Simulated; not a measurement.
Nudged elastic band run: CH5Al

Input:

```yaml
crystal:
  periodic: [false, false, false]
  atoms:
    - { symbol: Al, position_ang: [0.003242, 0.69547, 0.802336] }
    - { symbol: C, position_ang: [-0.032085, -0.578186, -0.679708] }
    - { symbol: H, position_ang: [1.40368, 1.142153, 1.418126] }
    - { symbol: H, position_ang: [-1.334059, 1.298029, 1.422986] }
    - { symbol: H, position_ang: [0.601727, -0.23305, -1.516087] }
    - { symbol: H, position_ang: [0.396296, -1.548319, -0.367411] }
    - { symbol: H, position_ang: [-1.038799, -0.776195, -1.080441] }
basis:
  gaussian: { orbitals: def2-SVP }
hamiltonian:
  xc: r2scan
  dispersion: d4
neb:
  order_check: false
  images: 7
  f_tol: 0.05
  max_iterations: 60
  final_atoms:
    - { symbol: Al, position_ang: [-0.13467806, 0.72258629, 2.4092309] }
    - { symbol: C, position_ang: [0.32657008, -0.35187763, -0.78905164] }
    - { symbol: H, position_ang: [0.7954349, 0.57704048, -0.43147464] }
    - { symbol: H, position_ang: [-1.51542684, 1.04342544, 1.5358806] }
    - { symbol: H, position_ang: [0.98993001, -0.81968972, -1.52852671] }
    - { symbol: H, position_ang: [0.18240972, -1.05188245, 0.04762952] }
    - { symbol: H, position_ang: [-0.64423782, -0.11970042, -1.24388703] }
  initial_path:
    images:
      - { positions_ang: [[0.003242, 0.69547, 0.802336], [-0.032085, -0.578186, -0.679708], [1.40368, 1.142153, 1.418126], [-1.334059, 1.298029, 1.422986], [0.601727, -0.23305, -1.516087], [0.396296, -1.548319, -0.367411], [-1.038799, -0.776195, -1.080441]] }
      - { positions_ang: [[0.04234661, 0.56992829, 1.01983707], [0.01970091, -0.48984721, -0.65713059], [1.25721975, 1.08035087, 1.04224114], [-1.32900553, 1.13687486, 1.36101248], [0.67211138, -0.33089849, -1.46472128], [0.3031544, -1.39972409, -0.22096485], [-0.96552552, -0.56678222, -1.08047297]] }
      - { positions_ang: [[0.08145123, 0.44438658, 1.23733814], [0.07148682, -0.40150842, -0.63455318], [1.11075949, 1.01854873, 0.66635629], [-1.32395205, 0.97572072, 1.29903895], [0.74249575, -0.42874698, -1.41335555], [0.2100128, -1.25112919, -0.07451869], [-0.89225204, -0.35736944, -1.08050495]] }
      - { positions_ang: [[0.12055584, 0.31884486, 1.45483921], [0.12327272, -0.31316963, -0.61197577], [0.96429924, 0.9567466, 0.29047143], [-1.31889858, 0.81456658, 1.23706543], [0.81288013, -0.52659547, -1.36198983], [0.11687121, -1.10253428, 0.07192746], [-0.81897856, -0.14795666, -1.08053692]] }
      - { positions_ang: [[0.15966046, 0.19330315, 1.67234028], [0.17505863, -0.22483084, -0.58939837], [0.81783899, 0.89494446, -0.08541342], [-1.31384511, 0.65341244, 1.1750919], [0.88326451, -0.62444396, -1.31062411], [0.02372961, -0.95393937, 0.21837362], [-0.74570509, 0.06145612, -1.0805689]] }
      - { positions_ang: [[0.08607583, 0.32562394, 1.85656293], [0.21293649, -0.25659254, -0.63931168], [0.81223797, 0.81546846, -0.17192873], [-1.36424054, 0.75091569, 1.26528908], [0.90993088, -0.6732554, -1.36509976], [0.06339964, -0.97842514, 0.17568759], [-0.72033827, 0.01616698, -1.12139843]] }
      - { positions_ang: [[0.0124912, 0.45794472, 2.04078559], [0.25081436, -0.28835424, -0.689225], [0.80663694, 0.73599247, -0.25844403], [-1.41463597, 0.84841894, 1.35548625], [0.93659726, -0.72206684, -1.41957541], [0.10306966, -1.00291091, 0.13300157], [-0.69497145, -0.02912215, -1.16222796]] }
      - { positions_ang: [[-0.06109343, 0.59026551, 2.22500824], [0.28869222, -0.32011593, -0.73913832], [0.80103592, 0.65651647, -0.34495933], [-1.4650314, 0.94592219, 1.44568343], [0.96326364, -0.77087828, -1.47405106], [0.14273969, -1.02739668, 0.09031554], [-0.66960464, -0.07441129, -1.2030575]] }
      - { positions_ang: [[-0.13467806, 0.72258629, 2.4092309], [0.32657008, -0.35187763, -0.78905164], [0.7954349, 0.57704048, -0.43147464], [-1.51542684, 1.04342544, 1.5358806], [0.98993001, -0.81968972, -1.52852671], [0.18240972, -1.05188245, 0.04762952], [-0.64423782, -0.11970042, -1.24388703]] }
```

Run as:

```bash
$ dft run input.yaml --threads 1 --pin off --max-ram 2048MiB --backend cpu --events-out ev --progress --plain --runs-dir out
```

Output, in part (warnings, iteration lines, the closing report on the highest movable image, with atoms numbered from 0):

```
NEB end point (image 0): max|allowed force component| = 1.020e-2 eV/Å (the criterion of neb.relax_end_points is 1.000e-2)
NEB end point (image 8): max|allowed force component| = 7.197e-3 eV/Å (the criterion of neb.relax_end_points is 1.000e-2)
NEB iter   1: max|band force component| = 5.813e0 eV/Å  barrier→ = 3.7489 eV  barrier← = 2.4810 eV  Δτ_max = 0.2000 Å  (223 SCF iters)
NEB iter   2: max|band force component| = 2.222e0 eV/Å  barrier→ = 3.2764 eV  barrier← = 2.0085 eV  Δτ_max = 0.2000 Å  (201 SCF iters)
NEB iter   3: max|band force component| = 9.781e-1 eV/Å  barrier→ = 2.8789 eV  barrier← = 1.6110 eV  Δτ_max = 0.2000 Å  (203 SCF iters)
NEB iter   4: max|band force component| = 1.377e0 eV/Å  barrier→ = 3.1790 eV  barrier← = 1.9111 eV  Δτ_max = 0.1007 Å  (199 SCF iters)
NEB iter   5: max|band force component| = 8.931e-1 eV/Å  barrier→ = 3.0896 eV  barrier← = 1.8216 eV  Δτ_max = 0.1917 Å  (189 SCF iters)
NEB iter   6: max|band force component| = 8.074e-1 eV/Å  barrier→ = 2.7613 eV  barrier← = 1.4934 eV  Δτ_max = 0.0595 Å  (190 SCF iters)
NEB iter   7: max|band force component| = 1.058e0 eV/Å  barrier→ = 2.8118 eV  barrier← = 1.5439 eV  CI = image 4  Δτ_max = 0.1582 Å  (186 SCF iters)
NEB iter   8: max|band force component| = 5.989e-1 eV/Å  barrier→ = 3.0377 eV  barrier← = 1.7698 eV  CI = image 4  Δτ_max = 0.0797 Å  (187 SCF iters)
NEB iter   9: max|band force component| = 2.471e-1 eV/Å  barrier→ = 3.0227 eV  barrier← = 1.7548 eV  CI = image 4  Δτ_max = 0.0623 Å  (180 SCF iters)
NEB iter  10: max|band force component| = 1.466e-1 eV/Å  barrier→ = 3.0201 eV  barrier← = 1.7522 eV  CI = image 4  Δτ_max = 0.0323 Å  (177 SCF iters)
NEB iter  11: max|band force component| = 1.307e-1 eV/Å  barrier→ = 3.0180 eV  barrier← = 1.7501 eV  CI = image 4  Δτ_max = 0.0455 Å  (178 SCF iters)
NEB iter  12: max|band force component| = 5.752e-2 eV/Å  barrier→ = 3.0161 eV  barrier← = 1.7481 eV  CI = image 4  Δτ_max = 0.0367 Å  (180 SCF iters)
NEB iter  13: max|band force component| = 4.122e-2 eV/Å  barrier→ = 3.0153 eV  barrier← = 1.7473 eV  CI = image 4  Δτ_max = 0.0000 Å  (354 SCF iters)
Total energy: -7707.54209879 eV, -283.2469477707 hartree
Atom 0 at     0.077613     0.917196     1.306483 Å, force    -0.006249     0.000375    -0.011004 eV/Å
Atom 1 at     0.096854    -0.349487    -0.576453 Å, force    -0.010584    -0.005622     0.034035 eV/Å
Atom 2 at     1.215875     0.682509     0.231230 Å, force    -0.009476    -0.004022    -0.004190 eV/Å
Atom 3 at    -1.438406     0.522260     1.556987 Å, force     0.005612    -0.001335     0.000279 eV/Å
Atom 4 at     0.947984    -0.452001    -1.263800 Å, force     0.001504    -0.006673    -0.007240 eV/Å
Atom 5 at    -0.116803    -1.332672    -0.120462 Å, force     0.013640    -0.001529    -0.007125 eV/Å
Atom 6 at    -0.783116     0.012098    -1.134184 Å, force     0.005553     0.018806    -0.004756 eV/Å
Dipole moment:    -0.070673    -0.105906    -0.109643 e Å
```

It converged. Neighbouring images differ by up to 1.6 eV, so the band resolves the path poorly. A vibrational analysis at the climbing image gives one clearly imaginary mode, 1199i cm⁻¹: a first-order saddle point. The orbitals stay closed-shell, which can raise the energy where a bond breaks towards radicals; this wasn't checked here.

Final band (atoms are numbered from 1 in the order of the input):

| image | path coordinate (Å) | energy (kcal/mol) | Al1–C2 (Å) | Al1–H3 (Å) | C2–H3 (Å) |
| --- | --- | --- | --- | --- | --- |
| 0 | 0.00 | 0.0 | 1.95 | 1.59 | 3.07 |
| 1 | 0.65 | 0.0 | 1.95 | 1.59 | 3.09 |
| 2 | 1.31 | 3.6 | 1.92 | 1.58 | 2.84 |
| 3 | 1.96 | 33.1 | 1.95 | 1.54 | 2.29 |
| 4 | 2.61 | 69.5 | 2.27 | 1.58 | 1.72 |
| 5 | 3.21 | 39.6 | 2.57 | 1.86 | 1.19 |
| 6 | 3.80 | 29.5 | 3.18 | 2.43 | 1.11 |
| 7 | 4.39 | 29.2 | 3.44 | 2.86 | 1.10 |
| 8 | 4.98 | 29.2 | 3.41 | 2.99 | 1.10 |

Time of the run: 3.2 min on 1 thread of Arm Neoverse V1, with other jobs on the host, peak memory 0.11 GiB.
